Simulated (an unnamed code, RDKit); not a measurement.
Species: C$_{2}$H$_{2}$, charge 0, multiplicity 1. SMILES: C#C

Atoms: C1, C2, H3, H4. Bonds: C1-C2, C1-H4, C2-H3.

Optimised bond lengths (Å) and angles (degrees) at several levels: MMFF94 with RDKit; HF/def2-TZVP with the unnamed code; B3LYP-D3(BJ)/def2-TZVP with the unnamed code.

```
coordinate  MMFF94  HF/def2-TZVP  B3LYP-D3(BJ)/def2-TZVP
----------  ------  ------------  ----------------------
C1-C2        1.200         1.180                       ?
C1-H4        1.066         1.055                       ?
C2-C1-H4     180.0         180.0                       ?
```

Problem. Some entries are withheld; supply them.

Solution. 
- C1-C2, B3LYP-D3(BJ)/def2-TZVP: 1.197
- C1-H4, B3LYP-D3(BJ)/def2-TZVP: 1.063
- C2-C1-H4, B3LYP-D3(BJ)/def2-TZVP: 180.0
